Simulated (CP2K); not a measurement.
# BNH5F (SMILES [NH3+][BH2-]F) at PM3

Aim: the vertical singlet–triplet gap of BNH5F at PM3, from 2 runs. 

The results are computed with CP2K 2026.2.

5 further runs of the same task are left out: 5 set aside as unsound or not needed.

## 1. The structure to begin with

BNH5F has 8 atoms, charge 0, and is taken as a singlet. As SMILES, `[NH3+][BH2-]F`. The shape is that of a GFN2-xTB optimisation.

Bond lengths: N1–B2 1.679 Å, B2–F3 1.386 Å, N1–H4 1.015 Å, N1–H5 1.015 Å, N1–H6 1.013 Å, B2–H7 1.190 Å, B2–H8 1.191 Å. Some angles: N1–B2–F3 101.2°, N1–B2–H7 106.2°, N1–B2–H8 106.3°, F3–B2–H7 112.2°, F3–B2–H8 112.2°, B2–N1–H4 106.9°, B2–N1–H5 106.8°, B2–N1–H6 111.4°, H7–B2–H8 117.0°, H4–N1–H5 109.5°.

## 2. The energy at PM3

Input file qs.inp:

```
&GLOBAL
  PROJECT_NAME qs
  RUN_TYPE ENERGY
  PRINT_LEVEL MEDIUM
&END GLOBAL

&FORCE_EVAL
  METHOD QUICKSTEP
  &DFT
    &QS
      METHOD PM3
      EPS_DEFAULT 1.0E-10
      &SE
        &COULOMB
          CUTOFF [angstrom] 50
          RC_RANGE [angstrom] 0
        &END COULOMB
        &EXCHANGE
          CUTOFF [angstrom] 50
          RC_RANGE [angstrom] 0
        &END EXCHANGE
      &END SE
    &END QS
    &POISSON
      PERIODIC NONE
      POISSON_SOLVER ANALYTIC
    &END POISSON
    &SCF
      SCF_GUESS ATOMIC
      EPS_SCF 1.0E-07
      MAX_SCF 100
      ADDED_MOS 2
      &DIAGONALIZATION
        ALGORITHM STANDARD
      &END DIAGONALIZATION
      &MIXING
        METHOD DIRECT_P_MIXING
        ALPHA 0.4
      &END MIXING
    &END SCF
    &PRINT
      &MOMENTS
        PERIODIC F
        REFERENCE COM
        MAX_MOMENT 1
      &END MOMENTS
      &MO ON
        ENERGIES T
        OCCUPATION_NUMBERS T
        NDIGITS 6
        &EACH
          QS_SCF 0
        &END EACH
        ADD_LAST NUMERIC
      &END MO
      &HIRSHFELD OFF
      &END HIRSHFELD
    &END PRINT
  &END DFT
  &SUBSYS
    &CELL
      ABC 10.4 10.9 10.5
      PERIODIC NONE
    &END CELL
    &COORD
      N     -0.428710     0.654160    -0.301360
      B      0.376980    -0.651520     0.381570
      F      1.282920    -0.962000    -0.620650
      H     -0.840330     0.326110    -1.168980
      H      0.273320     1.358140    -0.504890
      H     -1.138480     1.018220     0.322540
      H      0.912890    -0.237120     1.359870
      H     -0.438580    -1.505990     0.531890
    &END COORD
    &TOPOLOGY
      &CENTER_COORDINATES
      &END CENTER_COORDINATES
    &END TOPOLOGY
  &END SUBSYS
&END FORCE_EVAL
```

On the command line:

```
OMP_NUM_THREADS=1 cp2k.psmp -i qs.inp > qs.out 2>&1
```

Log:

```text
CP2K| version string:                                       CP2K version 2026.2
[...]
 GLOBAL| Method name                                                        CP2K
[...]
 GLOBAL| Run type                                                         ENERGY
[...]
                             - Atoms:                                          8
[...]
                             - Spherical basis functions:                     17
[...]
 Number of electrons:                                                         20
[...]
     1 P_Mix/Diag. 0.40E+00    0.0     0.76478375       -23.1388293340 -2.31E+01
[...]
    18 DIIS/Diag.  0.10E-06    0.0     0.00000009       -27.1853793116 -9.31E-13
  *** SCF run converged in    18 steps ***
  Core-core repulsion energy [eV]:                           1004.79310961519752
  Core Hamiltonian energy [eV]:                             -1212.01728670852867
  Two-electron integral energy [eV]:                        -1065.05522927941865
  Electronic energy [eV]:                                   -1744.54490134823823
  Total energy [eV]:                                         -739.75179173304059
  Atomic reference energy [eV]:                               735.50796413441481
  Heat of formation [kcal/mol]:                               -97.86499708226752
[...]
 SE_DIPOLE| Moment [Debye]          3.46809268      -4.38788793       1.05277336
 SE_DIPOLE| Derivative [a.u.]       0.00000000       0.00000000       0.00000000
 ENERGY| Total FORCE_EVAL ( QS ) energy [hartree]            -27.185379311563576
[...]
```

Wall time 0.46 s (1 thread of Arm Neoverse N1, shared host); peak memory 0.13 GiB.

## 3. The triplet

Input file mol.inp:

```
&GLOBAL
    PROJECT_NAME mol
    RUN_TYPE ENERGY
    PRINT_LEVEL MEDIUM
&END GLOBAL

&FORCE_EVAL
    METHOD QUICKSTEP
    &DFT
        MULTIPLICITY 3
        LSD T
        &QS
            METHOD PM3
            EPS_DEFAULT 1.0E-10
            &SE
                &COULOMB
                    CUTOFF [angstrom] 50
                    RC_RANGE [angstrom] 0
                &END COULOMB
                &EXCHANGE
                    CUTOFF [angstrom] 50
                    RC_RANGE [angstrom] 0
                &END EXCHANGE
            &END SE
        &END QS
        &POISSON
            PERIODIC NONE
            POISSON_SOLVER ANALYTIC
        &END POISSON
        ! self-consistent field
        &SCF
            SCF_GUESS ATOMIC
            EPS_SCF 1.0E-07
            MAX_SCF 30
            &OT
                MINIMIZER CG
                PRECONDITIONER FULL_SINGLE_INVERSE
            &END OT
            &OUTER_SCF
                EPS_SCF 1.0E-07
                MAX_SCF 8
            &END OUTER_SCF
        &END SCF
        &PRINT
            &MOMENTS
                PERIODIC F
                REFERENCE COM
                MAX_MOMENT 1
            &END MOMENTS
            &MO_CUBES
                NLUMO 3
                NHOMO -1
                WRITE_CUBE F
            &END MO_CUBES
            &HIRSHFELD OFF
            &END HIRSHFELD
        &END PRINT
    &END DFT
    ! structure
    &SUBSYS
        ! vacuum box
        &CELL
            ABC 10.4 10.9 10.5
            PERIODIC NONE
        &END CELL
        &COORD
            N     -0.428710     0.654160    -0.301360
            B      0.376980    -0.651520     0.381570
            F      1.282920    -0.962000    -0.620650
            H     -0.840330     0.326110    -1.168980
            H      0.273320     1.358140    -0.504890
            H     -1.138480     1.018220     0.322540
            H      0.912890    -0.237120     1.359870
            H     -0.438580    -1.505990     0.531890
        &END COORD
        &TOPOLOGY
            &CENTER_COORDINATES
            &END CENTER_COORDINATES
        &END TOPOLOGY
    &END SUBSYS
&END FORCE_EVAL
```

On the command line:

```
OMP_NUM_THREADS=1 cp2k.psmp -i mol.inp > mol.out 2>&1
```

Log:

```text
CP2K| version string:                                       CP2K version 2026.2
[...]
 GLOBAL| Method name                                                        CP2K
[...]
 GLOBAL| Run type                                                         ENERGY
[...]
                             - Atoms:                                          8
[...]
                             - Spherical basis functions:                     17
[...]
 Number of electrons:                                                         11
[...]
     1 OT CG       0.80E-01    0.0     0.15074997       -23.8362978148 -2.38E+01
[...]
    26 OT CG       0.67E+00    0.0     0.00000007       -27.0357331207 -1.50E-12
  *** SCF run converged in    26 steps ***
  Core-core repulsion energy [eV]:                           1004.79310961519752
  Core Hamiltonian energy [eV]:                             -1207.71028795022312
  Two-electron integral energy [eV]:                        -1065.52506691125632
  Electronic energy [eV]:                                   -1740.47282140585139
  Total energy [eV]:                                         -735.67971179065387
  Atomic reference energy [eV]:                               735.50796413441481
  Heat of formation [kcal/mol]:                                -3.96059535551290
[...]
 SE_DIPOLE| Moment [Debye]          2.42543762      -2.64141790       0.08578282
 SE_DIPOLE| Derivative [a.u.]       0.00000000       0.00000000       0.00000000
 *** WARNING in qs_scf_post_se.F:140 :: Printing of MO cube files not ***
 *** implemented for Semi-Empirical method.                           ***
 ENERGY| Total FORCE_EVAL ( QS ) energy [hartree]            -27.035733120695351
[...]
```

Run time: 1.9 s. Hardware: 1 thread of Arm Neoverse N1, shared host; peak memory 0.14 GiB.

## 4. Outcome

At PM3:

| quantity | value |
| --- | --- |
| singlet: total energy | -27.18538 Eh |
| singlet: dipole moment | 5.69 D |
| singlet: HOMO energy | -10.37 eV |
| singlet: LUMO energy | 0.96 eV |
| singlet: HOMO–LUMO gap | 11.34 eV |
| singlet: heat of formation | -97.9 kcal/mol |
| triplet: total energy | -27.03573 Eh |
| triplet: dipole moment | 3.59 D |
| triplet: heat of formation | -4.0 kcal/mol |
| vertical energy of the triplet above the singlet | 4.072 eV |

In words: At this shape the triplet lies 4.07 eV (94 kcal/mol) above the singlet.
